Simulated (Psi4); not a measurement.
# M06-2X/def2-SVPD run of [B2H5]− (SMILES B[BH3-])

What is the vertical singlet–triplet gap of [B2H5]− at M06-2X/def2-SVPD? 

The calculation is run with Psi4 1.11.

## 1. The system as given

[B2H5]−: 7 atoms, total charge -1, spin state singlet. SMILES: `B[BH3-]`. The shape is that of a GFN2-xTB optimisation.

Bond lengths: B1–B2 1.680 Å, B1–H3 1.204 Å, B1–H4 1.203 Å, B2–H5 1.241 Å, B2–H6 1.241 Å, B2–H7 1.240 Å. Angles: B1–B2–H5 110.6°, B1–B2–H6 110.4°, B1–B2–H7 115.9°, B2–B1–H3 126.5°, B2–B1–H4 123.5°, H5–B2–H6 105.3°, H5–B2–H7 107.0°, H6–B2–H7 107.0°, H3–B1–H4 110.0°.

## 2. The energy at M06-2X/def2-SVPD

Contents of b2h5.py:

```python
import psi4

psi4.set_memory('1600 MB')
psi4.set_num_threads(1)
psi4.set_output_file('output.dat', False)

molecule = psi4.geometry("""
-1 1
B      0.210010    -0.813600     0.474350
B     -0.119910     0.613520    -0.349380
H      1.262150    -1.128320     0.968990
H     -0.606320    -1.678230     0.657480
H     -0.531530     0.371570    -1.495060
H     -1.042200     1.230100     0.207460
H      0.827810     1.404960    -0.463840
units angstrom
symmetry c1
no_reorient
no_com
""")

options = {'reference': 'rks', 'puream': True, 'e_convergence': 1e-09, 'd_convergence': 1e-08, 'scf_type': 'pk', 'dft_radial_points': 99, 'dft_spherical_points': 590}
psi4.set_options(options)

result, w = psi4.energy('m06-2x/def2-SVPD', molecule=molecule, return_wfn=True)
print(f'm06-2x/def2-SVPD energy: {result:.10f} Eh')
```

Run with:

```console
python b2h5.py
```

output.dat:

```text
Psi4 1.11 release

   => Loading Basis Set <=

    Name: DEF2-SVPD
    Role: ORBITAL
    Keyword: BASIS

         ---------------------------------------------------------
                                   SCF
                              RKS Reference
                        1 Threads,   1525 MiB Core
         ---------------------------------------------------------

  ==> Geometry <==

    Molecular point group: c1
    Full point group: C1

    Geometry (in Angstrom), charge = -1, multiplicity = 1:

       Center              X                  Y                   Z               Mass
    ------------   -----------------  -----------------  -----------------  -----------------
         B            0.210010000000    -0.813600000000     0.474350000000    11.009305360000
         B           -0.119910000000     0.613520000000    -0.349380000000    11.009305360000
         H            1.262150000000    -1.128320000000     0.968990000000     1.007825032230
         H           -0.606320000000    -1.678230000000     0.657480000000     1.007825032230
         H           -0.531530000000     0.371570000000    -1.495060000000     1.007825032230
         H           -1.042200000000     1.230100000000     0.207460000000     1.007825032230
         H            0.827810000000     1.404960000000    -0.463840000000     1.007825032230

  Running in c1 symmetry.

  Rotational constants: A =      2.83593  B =      0.61009  C =      0.56858 [cm^-1]
  Rotational constants: A =  85019.01841  B =  18289.90103  C =  17045.48251 [MHz]
  Nuclear repulsion =   26.045679649529131

  Charge       = -1
  Multiplicity = 1
  Electrons    = 16
  Nalpha       = 8
  Nbeta        = 8

  ==> Algorithm <==

  SCF Algorithm Type is PK.
  DIIS enabled.
  MOM disabled.
  Fractional occupation disabled.
  Guess Type is SAD.
  Energy threshold   = 1.00e-09
  Density threshold  = 1.00e-08
  Integral threshold = 1.00e-12

  ==> Primary Basis <==

  Basis Set: DEF2-SVPD
    Blend: DEF2-SVPD
    Number of shells: 36
    Number of basis functions: 80
    Number of Cartesian functions: 84
    Spherical Harmonics?: true
    Max angular momentum: 2

  ==> DFT Potential <==

   => LibXC <=

    Version 7.1.2

   => Composite Functional: M06-2X <=

    Deriv               =              1
    GGA                 =           TRUE
    Meta                =           TRUE

    Exchange Hybrid     =           TRUE
    MP2 Hybrid          =          FALSE

   => Exchange Functionals <=

    1.0000   XC_HYB_MGGA_X_M06_2X

   => Exact (HF) Exchange <=

    0.5400               HF

   => Correlation Functionals <=

    1.0000   XC_MGGA_C_M06_2X

   => LibXC Density Thresholds  <==

    XC_MGGA_C_M06_2X:  1.00E-12
    XC_HYB_MGGA_X_M06_2X:  1.00E-15

   => Molecular Quadrature <=

    Radial Scheme          =       TREUTLER
    Pruning Scheme         =           NONE
    Nuclear Scheme         =       TREUTLER

    Blocking Scheme        =         OCTREE
    BS radius alpha        =              1
    Pruning alpha          =              1
    Radial Points          =             99
    Spherical Points       =            590
    Total Points           =         392515
    Total Blocks           =           2823
    Max Points             =            256
    Max Functions          =             80
    Weights Tolerance      =       1.00E-15

  ==> Integral Setup <==

  Using in-core PK algorithm.
   Calculation information:
      Number of atoms:                   7
      Number of AO shells:              36
      Number of primitives:             58
      Number of atomic orbitals:        84
      Number of basis functions:        80

      Integral cutoff                 1.00e-12
      Number of threads:                 1

  Performing in-core PK
  Using 10500840 doubles for integral storage.
  We computed 222094 shell quartets total.
  Whereas there are 222111 unique shell quartets.

  ==> DiskJK: Disk-Based J/K Matrices <==

    J tasked:                  Yes
    K tasked:                  Yes
    wK tasked:                  No
    Memory [MiB]:              312
    Schwarz Cutoff:          1E-12

  Cached 33.3% of DFT collocation blocks in 0.726 [GiB].

  Minimum eigenvalue in the overlap matrix is 1.5977965373E-04.
  Reciprocal condition number of the overlap matrix is 1.9675191282E-05.
    Using symmetric orthogonalization.

  ==> Pre-Iterations <==

  SCF Guess: Superposition of Atomic Densities via on-the-fly atomic UHF (no occupation information).

   -------------------------
    Irrep   Nso     Nmo
   -------------------------
     A         80      80
   -------------------------
    Total      80      80
   -------------------------

  ==> Iterations <==

                        Total Energy        Delta E     RMS |[F,P]|

   @RKS iter SAD:   -51.81050006482782   -5.18105e+01   0.00000e+00
   @RKS iter   1:   -52.38019184385445   -5.69692e-01   6.56899e-03 DIIS/ADIIS
   @RKS iter   2:   -52.46080264936352   -8.06108e-02   5.18746e-03 DIIS/ADIIS
   @RKS iter   3:   -52.60013300050830   -1.39330e-01   3.58685e-04 DIIS/ADIIS
   @RKS iter   4:   -52.60092814393346   -7.95143e-04   5.47330e-05 DIIS
   @RKS iter   5:   -52.60095642830107   -2.82844e-05   2.36035e-05 DIIS
   @RKS iter   6:   -52.60095989574963   -3.46745e-06   5.81095e-06 DIIS
   @RKS iter   7:   -52.60096021960792   -3.23858e-07   7.07924e-07 DIIS
   @RKS iter   8:   -52.60096022674327   -7.13535e-09   1.55870e-07 DIIS
   @RKS iter   9:   -52.60096022695431   -2.11045e-10   3.23727e-08 DIIS
   @RKS iter  10:   -52.60096022696302   -8.70415e-12   7.53103e-09 DIIS
  Energy and wave function converged.

  ==> Post-Iterations <==

   Electrons on quadrature grid:
      Ntotal   =   16.0000000494 ; deviation = 4.944e-08

    Orbital Energies [Eh]
    ---------------------

    Doubly Occupied:

       1A     -6.839352     2A     -6.750101     3A     -0.384939
       4A     -0.304620     5A     -0.201775     6A     -0.134463
       7A     -0.114222     8A     -0.100710

    Virtual:

       9A      0.173404    10A      0.179823    11A      0.189049
      12A      0.282262    13A      0.289690    14A      0.295926
      15A      0.303414    16A      0.324180    17A      0.338705
      18A      0.339832    19A      0.343747    20A      0.347560
      21A      0.362018    22A      0.378650    23A      0.413327
      24A      0.414439    25A      0.441104    26A      0.486811
      27A      0.515744    28A      0.518223    29A      0.527056
      30A      0.540044    31A      0.543653    32A      0.562622
      33A      0.572129    34A      0.580810    35A      0.585773
      36A      0.589862    37A      0.612194    38A      0.613667
      39A      0.627743    40A      0.656838    41A      0.681370
      42A      0.694954    43A      0.739343    44A      0.813050
      45A      0.848208    46A      0.856432    47A      0.874679
      48A      0.885813    49A      0.912733    50A      0.963736
      51A      1.150639    52A      1.187415    53A      1.233999
      54A      1.264282    55A      1.327044    56A      1.351140
      57A      1.410266    58A      1.501410    59A      1.622569
      60A      1.639835    61A      1.651077    62A      1.836058
      63A      1.842556    64A      1.891816    65A      1.930794
      66A      2.012700    67A      2.042611    68A      2.074681
      69A      2.151908    70A      2.225614    71A      2.252156
      72A      2.308073    73A      2.448442    74A      2.501135
      75A      2.545730    76A      2.710315    77A      2.724705
      78A      2.792995    79A      2.851381    80A      2.910506

    Final Occupation by Irrep:
              A
    DOCC [     8 ]
    NA   [     8 ]
    NB   [     8 ]

  @RKS Final Energy:   -52.60096022696302

   => Energetics <=

    Nuclear Repulsion Energy =             26.0456796495291307
    One-Electron Energy =                -123.6964560326909179
    Two-Electron Energy =                  49.9152032645533055
    DFT Exchange-Correlation Energy =      -4.8653871083545397
    Empirical Dispersion Energy =           0.0000000000000000
    VV10 Nonlocal Energy =                  0.0000000000000000
    Total Energy =                        -52.6009602269630179

Computation Completed

Properties will be evaluated at   0.000000,   0.000000,   0.000000 [a0]

Properties computed using the SCF density matrix

 Multipole Moments:

 ------------------------------------------------------------------------------------
     Multipole            Electronic (a.u.)      Nuclear  (a.u.)        Total (a.u.)
 ------------------------------------------------------------------------------------

 L = 1.  Multiply by 2.5417464519 to convert [e a0] to [Debye]
 Dipole X            :         -0.5753379            0.6810762            0.1057383
 Dipole Y            :          0.8289695           -1.5123856           -0.6834161
 Dipole Z            :         -0.5642296            0.9446363            0.3804067
 Magnitude           :                                                    0.7892702

 ------------------------------------------------------------------------------------

	total time  =         37 seconds =       0.62 minutes
```

Standard output:

```text
Memory set to   1.490 GiB by Python driver.
  Threads set to 1 by Python driver.
m06-2x/def2-SVPD energy: -52.6009602270 Eh
```

Wall time 38 s (1 thread of Intel Xeon Platinum 8375C at 2.90GHz (Ice Lake), shared host); peak memory 1.1 GiB.

(Part 1 of 2 ends here.)
